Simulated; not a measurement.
# C4H9N: geometry optimisation

Aim: relax C4H9N at this level.

Program: an electronic-structure code. Level of theory: RKS PBE0-D4/def2-SVP. These are calculated values, not measurements.

### 1 Starting geometry

SMILES `CC1CCN1`, 14 atoms, charge 0, spin multiplicity 1.

Atoms are counted from 1 here; the program's logs count them from 0.

Bond lengths: C1–C2 1.526 Å, C1–H6 1.111 Å, C1–H7 1.110 Å, C1–H8 1.111 Å, C2–C3 1.555 Å, C2–N5 1.485 Å, C2–H9 1.115 Å, C3–C4 1.548 Å, C3–H10 1.108 Å, C3–H11 1.107 Å, C4–N5 1.477 Å, C4–H12 1.117 Å, C4–H13 1.113 Å, N5–H14 1.028 Å. Angles: C2–C1–H6 110.9°, C2–C1–H7 111.2°, C2–C1–H8 111.4°, H6–C1–H7 107.4°, H6–C1–H8 107.9°, H7–C1–H8 107.9°, C1–C2–C3 114.8°, C1–C2–N5 115.7°, C1–C2–H9 109.0°, C3–C2–N5 88.7°, C3–C2–H9 115.0°, N5–C2–H9 112.7°, C2–C3–C4 86.3°, C2–C3–H10 116.3°, C2–C3–H11 113.3°, C4–C3–H10 117.2°, C4–C3–H11 113.3°, H10–C3–H11 109.1° and more.

As a file:

```mol
C4H9N
  3D, bonds by distance, orders not assigned

 14 14  0  0  0  0  0  0  0  0999 V2000
   -1.2438    0.8185   -0.6869 C   0  0
   -0.4024    0.3926    0.5131 C   0  0
    1.1333    0.3989    0.2685 C   0  0
    1.0182   -1.1399    0.1413 C   0  0
   -0.3227   -1.0698    0.7570 N   0  0
   -2.3158    0.5770   -0.5257 H   0  0
   -1.1730    1.9133   -0.8582 H   0  0
   -0.9136    0.3063   -1.6156 H   0  0
   -0.7381    0.9606    1.4123 H   0  0
    1.4867    0.9550   -0.6221 H   0  0
    1.7155    0.7233    1.1520 H   0  0
    1.0418   -1.4852   -0.9203 H   0  0
    1.7570   -1.7491    0.7083 H   0  0
   -1.0558   -1.6304    0.3052 H   0  0
  1  2  8  0
  1  6  8  0
  1  7  8  0
  1  8  8  0
  2  3  8  0
  2  5  8  0
  2  9  8  0
  3  4  8  0
  3 10  8  0
  3 11  8  0
  4  5  8  0
  4 12  8  0
  4 13  8  0
  5 14  8  0
M  END
```

### 2 Relaxation

Contents of input.yaml:

```yaml
crystal:
  periodic: [false, false, false]
  atoms:
    - { symbol: C, position_ang: [-1.243838, 0.818474, -0.68693] }
    - { symbol: C, position_ang: [-0.402442, 0.392633, 0.513075] }
    - { symbol: C, position_ang: [1.13331, 0.398938, 0.268457] }
    - { symbol: C, position_ang: [1.018192, -1.139946, 0.141271] }
    - { symbol: "N", position_ang: [-0.322652, -1.069841, 0.757006] }
    - { symbol: H, position_ang: [-2.31583, 0.577011, -0.525668] }
    - { symbol: H, position_ang: [-1.173031, 1.913286, -0.858161] }
    - { symbol: H, position_ang: [-0.913635, 0.306262, -1.615637] }
    - { symbol: H, position_ang: [-0.738149, 0.96057, 1.412285] }
    - { symbol: H, position_ang: [1.486668, 0.955013, -0.62207] }
    - { symbol: H, position_ang: [1.715492, 0.72333, 1.152027] }
    - { symbol: H, position_ang: [1.041778, -1.485204, -0.920258] }
    - { symbol: H, position_ang: [1.757047, -1.74908, 0.70829] }
    - { symbol: H, position_ang: [-1.05581, -1.630447, 0.305213] }
basis:
  gaussian: { orbitals: def2-SVP }
hamiltonian:
  xc: pbe0
  dispersion: d4
output:
  forces: true
relax:
  f_tol: 0.003
  max_steps: 120
```

Command:

```console
dft run input.yaml --threads 1 --pin off --max-ram 2560MiB --backend cpu --events-out ev --progress --plain --runs-dir out
```

Output:

```text
Warning: RAYON_NUM_THREADS=1 ignored (pool sized by the plan → 1); use --threads N
The last accepted step is kept in <dir> (removed where the run ends without a failure and the disk answers)
Engine: dft, aarch64-unknown-linux-gnu
Functional definition: PBE0
  parameter a = 0.25
  parameter kappa = 0.804
  parameter beta = 0.06672455060314922
  exchange = (1 - a)*pbe_x(kappa = kappa, mu = beta*pi^2/3) + a*exact_x
  correlation = pbe_c(beta = beta)
1332 factors; integrals over basis functions are off by at most 3.7e-4 eV
mean field evaluation 1: about -5765.6815 eV, gradient 5.4e1 eV
mean field evaluation 2: about -5762.7650 eV, gradient 6.5e1 eV
mean field evaluation 4: about -5772.8113 eV, gradient 2.3e0 eV
mean field evaluation 8: about -5772.8585 eV, gradient 1.7e-1 eV
mean field evaluation 16: about -5772.8585 eV, gradient 1.5e-5 eV
mean field -5772.85853765 eV, -212.1486382746 hartree, gradient 1.5e-5 eV, S^2 0.000000; 0 other end points of the search recorded, 0 dependent functions left out
the calculation of the forces begins
reference -5772.85856346 eV, -212.1486392231 hartree; 20, 20 occupied and 95, 95 virtual orbitals, 1332 factors
relax step   1: F+E_penalty+E_count = -5773.07710117 eV  Δ(F+E_penalty+E_count) = +0.000e0 eV  max|allowed force component| = 4.453e-1 eV/Å  Δτ_max = 0.0000 Å  (25 SCF iters, accepted)
these checks for a lower state are left out or cut short: starts, cluster_reference, orbital_swaps, neighbouring_geometries, increment
1332 factors; integrals over basis functions are off by at most 3.5e-4 eV
mean field -5772.87811391 eV, -212.1493576888 hartree, gradient 9.0e-6 eV, S^2 0.000000; 0 other end points of the search recorded, 0 dependent functions left out
the calculation of the forces begins
reference -5772.87813960 eV, -212.1493586330 hartree; 20, 20 occupied and 95, 95 virtual orbitals, 1332 factors
relax step   2: F+E_penalty+E_count = -5773.09740087 eV  Δ(F+E_penalty+E_count) = -2.030e-2 eV  max|allowed force component| = 1.789e-1 eV/Å  Δτ_max = 0.0153 Å  (28 SCF iters, accepted)
these checks for a lower state are left out or cut short: starts, cluster_reference, orbital_swaps, neighbouring_geometries, increment
1332 factors; integrals over basis functions are off by at most 3.5e-4 eV
mean field -5772.88025450 eV, -212.1494363542 hartree, gradient 7.9e-6 eV, S^2 0.000000; 0 other end points of the search recorded, 0 dependent functions left out
the calculation of the forces begins
reference -5772.88028013 eV, -212.1494372961 hartree; 20, 20 occupied and 95, 95 virtual orbitals, 1332 factors
relax step   3: F+E_penalty+E_count = -5773.09984160 eV  Δ(F+E_penalty+E_count) = -2.441e-3 eV  max|allowed force component| = 5.675e-2 eV/Å  Δτ_max = 0.0068 Å  (23 SCF iters, accepted)
these checks for a lower state are left out or cut short: starts, cluster_reference, orbital_swaps, neighbouring_geometries, increment
1332 factors; integrals over basis functions are off by at most 3.5e-4 eV
mean field evaluation 32: about -5772.8803 eV, gradient 6.4e-4 eV
mean field -5772.88034478 eV, -212.1494396717 hartree, gradient 1.5e-5 eV, S^2 0.000000; 0 other end points of the search recorded, 0 dependent functions left out
the calculation of the forces begins
reference -5772.88037041 eV, -212.1494406137 hartree; 20, 20 occupied and 95, 95 virtual orbitals, 1332 factors
relax step   4: F+E_penalty+E_count = -5773.09994013 eV  Δ(F+E_penalty+E_count) = -9.853e-5 eV  max|allowed force component| = 8.696e-2 eV/Å  Δτ_max = 0.0086 Å  (22 SCF iters, accepted)
these checks for a lower state are left out or cut short: starts, cluster_reference, orbital_swaps, neighbouring_geometries, increment
1332 factors; integrals over basis functions are off by at most 3.5e-4 eV
mean field -5772.88057164 eV, -212.1494480088 hartree, gradient 1.7e-5 eV, S^2 0.000000; 0 other end points of the search recorded, 0 dependent functions left out
the calculation of the forces begins
reference -5772.88059727 eV, -212.1494489507 hartree; 20, 20 occupied and 95, 95 virtual orbitals, 1332 factors
relax step   5: F+E_penalty+E_count = -5773.10016242 eV  Δ(F+E_penalty+E_count) = -2.223e-4 eV  max|allowed force component| = 2.033e-2 eV/Å  Δτ_max = 0.0044 Å  (21 SCF iters, accepted)
these checks for a lower state are left out or cut short: starts, cluster_reference, orbital_swaps, neighbouring_geometries, increment
1332 factors; integrals over basis functions are off by at most 3.5e-4 eV
mean field -5772.88058941 eV, -212.1494486617 hartree, gradient 7.0e-6 eV, S^2 0.000000; 0 other end points of the search recorded, 0 dependent functions left out
the calculation of the forces begins
reference -5772.88061505 eV, -212.1494496042 hartree; 20, 20 occupied and 95, 95 virtual orbitals, 1332 factors
relax step   6: F+E_penalty+E_count = -5773.10020772 eV  Δ(F+E_penalty+E_count) = -4.530e-5 eV  max|allowed force component| = 7.128e-3 eV/Å  Δτ_max = 0.0077 Å  (21 SCF iters, accepted)
these checks for a lower state are left out or cut short: starts, cluster_reference, orbital_swaps, neighbouring_geometries, increment
1332 factors; integrals over basis functions are off by at most 3.5e-4 eV
mean field -5772.88058237 eV, -212.1494484031 hartree, gradient 5.7e-5 eV, S^2 0.000000; 0 other end points of the search recorded, 0 dependent functions left out
the calculation of the forces begins
reference -5772.88060802 eV, -212.1494493457 hartree; 20, 20 occupied and 95, 95 virtual orbitals, 1332 factors
relax step   7: F+E_penalty+E_count = -5773.10022005 eV  Δ(F+E_penalty+E_count) = -1.233e-5 eV  max|allowed force component| = 3.953e-3 eV/Å  Δτ_max = 0.0024 Å  (19 SCF iters, accepted)
these checks for a lower state are left out or cut short: starts, cluster_reference, orbital_swaps, neighbouring_geometries, increment
1332 factors; integrals over basis functions are off by at most 3.5e-4 eV
mean field -5772.88058230 eV, -212.1494484005 hartree, gradient 2.4e-5 eV, S^2 0.000000; 0 other end points of the search recorded, 0 dependent functions left out
the calculation of the forces begins
reference -5772.88060795 eV, -212.1494493432 hartree; 20, 20 occupied and 95, 95 virtual orbitals, 1332 factors
relax step   8: F+E_penalty+E_count = -5773.10022224 eV  Δ(F+E_penalty+E_count) = -2.189e-6 eV  max|allowed force component| = 1.143e-3 eV/Å  Δτ_max = 0.0008 Å  (18 SCF iters, accepted)
1332 factors; integrals over basis functions are off by at most 3.5e-4 eV
mean field evaluation 64: about -5772.8799 eV, gradient 5.6e-1 eV
mean field -5772.88058230 eV, -212.1494484005 hartree, gradient 2.4e-5 eV, S^2 0.000000; 1 other end points of the search recorded, 0 dependent functions left out
the calculation of the forces begins
reference -5772.88060795 eV, -212.1494493432 hartree; 20, 20 occupied and 95, 95 virtual orbitals, 1332 factors
Total energy: -5773.10024789 eV, -212.1575209621 hartree
Atom 0 at    -1.233785     0.809905    -0.685667 Å, force     0.000379     0.000117    -0.000482 eV/Å
Atom 1 at    -0.399204     0.391252     0.510842 Å, force     0.000339    -0.000268    -0.000208 eV/Å
Atom 2 at     1.126127     0.398433     0.268810 Å, force     0.001143     0.000720    -0.000455 eV/Å
Atom 3 at     1.009164    -1.129348     0.134842 Å, force    -0.000757     0.000572    -0.000147 eV/Å
Atom 4 at    -0.317387    -1.057169     0.748708 Å, force    -0.000274    -0.000985     0.000059 eV/Å
Atom 5 at    -2.297701     0.569973    -0.525733 Å, force     0.000244    -0.000099     0.000051 eV/Å
Atom 6 at    -1.161416     1.895527    -0.859188 Å, force    -0.000457     0.000052    -0.000101 eV/Å
Atom 7 at    -0.903296     0.296803    -1.603965 Å, force     0.000025    -0.000019     0.000023 eV/Å
Atom 8 at    -0.733838     0.955033     1.401445 Å, force    -0.000183    -0.000284     0.000501 eV/Å
Atom 9 at     1.482259     0.956697    -0.609015 Å, force     0.000106    -0.000162     0.000230 eV/Å
Atom 10 at     1.700081     0.710217     1.152132 Å, force    -0.000116     0.000019    -0.000018 eV/Å
Atom 11 at     1.022696    -1.465560    -0.920251 Å, force    -0.000494     0.000087     0.000136 eV/Å
Atom 12 at     1.743572    -1.738126     0.689995 Å, force     0.000094     0.000046     0.000200 eV/Å
Atom 13 at    -1.050173    -1.622639     0.325945 Å, force    -0.000049     0.000203     0.000211 eV/Å
Dipole moment:    -0.029870     0.066859    -0.245532 e Å
```

Run time: 44 s. Hardware: 1 thread of Arm Neoverse V2, shared host; peak memory 0.26 GiB.

Energy and force along the way:

| step | energy from step 1 (eV) | largest force component (eV/Å) |
| --- | --- | --- |
| 1 | 0.0000 | 0.4453 |
| 2 | -0.0203 | 0.1789 |
| 3 | -0.0227 | 0.0568 |
| 4 | -0.0228 | 0.0870 |
| 5 | -0.0231 | 0.0203 |
| 6 | -0.0231 | 0.0071 |
| 7 | -0.0231 | 0.0040 |
| 8 | -0.0231 | 0.0011 |

Bonds that changed most:

| bond | before (Å) | after (Å) | change (Å) |
| --- | --- | --- | --- |
| C2–N5 | 1.485 | 1.470 | -0.015 |
| C4–N5 | 1.477 | 1.463 | -0.014 |
| C2–C3 | 1.555 | 1.544 | -0.011 |
| C3–C4 | 1.548 | 1.538 | -0.010 |
| N5–H14 | 1.028 | 1.018 | -0.010 |
| C2–H9 | 1.115 | 1.106 | -0.009 |
| C4–H13 | 1.113 | 1.104 | -0.009 |
| C4–H12 | 1.117 | 1.107 | -0.009 |

### 3 What came out

| quantity | value |
| --- | --- |
| energy gained | 0.0231 eV |
| root mean square move | 0.018 Å |
| dipole moment | 1.23 D |

What this shows: Bond lengths: C1–C2 1.518 Å, C1–H6 1.102 Å, C1–H7 1.102 Å, C1–H8 1.103 Å, C2–C3 1.544 Å, C2–N5 1.470 Å, C2–H9 1.106 Å, C3–C4 1.538 Å, C3–H10 1.100 Å, C3–H11 1.099 Å, C4–N5 1.463 Å, C4–H12 1.107 Å, C4–H13 1.104 Å, N5–H14 1.018 Å. Angles: C2–C1–H6 110.9°, C2–C1–H7 111.1°, C2–C1–H8 111.3°, H6–C1–H7 107.5°, H6–C1–H8 108.0°, H7–C1–H8 107.9°, C1–C2–C3 114.7°, C1–C2–N5 115.5°, C1–C2–H9 109.1°, C3–C2–N5 88.6°, C3–C2–H9 115.0°, N5–C2–H9 112.9°, C2–C3–C4 86.2°, C2–C3–H10 116.6°, C2–C3–H11 113.0°, C4–C3–H10 117.3°, C4–C3–H11 113.1°, H10–C3–H11 109.2° and more. No frequencies were computed here.
